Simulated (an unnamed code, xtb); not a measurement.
A geometry optimisation of CHF3S with r2SCAN-D4/def2-SVP

The starting geometry of this gas-phase singlet has its atoms placed at random.

```yaml
atoms:
  - { symbol: C, position_ang: [0.5287, -0.5225, 0.3441] }
  - { symbol: F, position_ang: [-0.8938, 0.6146, 1.2272] }
  - { symbol: F, position_ang: [-1.5048, 0.0987, 0.2514] }
  - { symbol: F, position_ang: [-0.6266, -0.8953, 1.1562] }
  - { symbol: S, position_ang: [-0.7580, 1.0568, -0.8397] }
  - { symbol: H, position_ang: [-0.7199, -0.2545, -0.8773] }
```

Problem. Guess where an optimisation with r2SCAN-D4/def2-SVP ends from this start.

Solution. It loosens into CF2 + FHS, which stay close as a complex. Distances that change by over a tenth: C1–F4 (1.46 → 1.31 Å). Contacts that open: F2–F3 (1.26 → 2.92 Å). Contacts that close: C1–F2 (2.02 → 1.30 Å).

The energy falls by 22.23 eV over 20 steps:

| step | E − E(last) (eV) |
| --- | --- |
| 1 | 22.230 |
| 3 | 8.065 |
| 5 | 3.544 |
| 7 | 1.171 |
| 9 | 0.145 |
| 12 | 0.010 |
| 14 | 0.005 |
| 16 | 0.001 |
| 18 | 0.000 |
| 20 | 0.000 |

Final geometry (Å):

```xyz
6

C     0.4400   -0.2106    1.2398
F    -0.2157    0.5913    2.0296
F    -2.1378    0.4510   -0.1640
F    -0.3334   -1.2626    1.1312
S    -1.0170    0.8954   -1.2897
H    -0.7106   -0.3666   -1.6849
```

From the same start GFN2-xTB ends elsewhere, at `F[SH]=C(F)F`.

From so rough a start the end depends on the optimiser's path, so another program may land elsewhere. The end wasn't checked by frequencies. Run with the unnamed code, 110 s on 1 thread of AMD EPYC (Zen 3), with other jobs on the host.
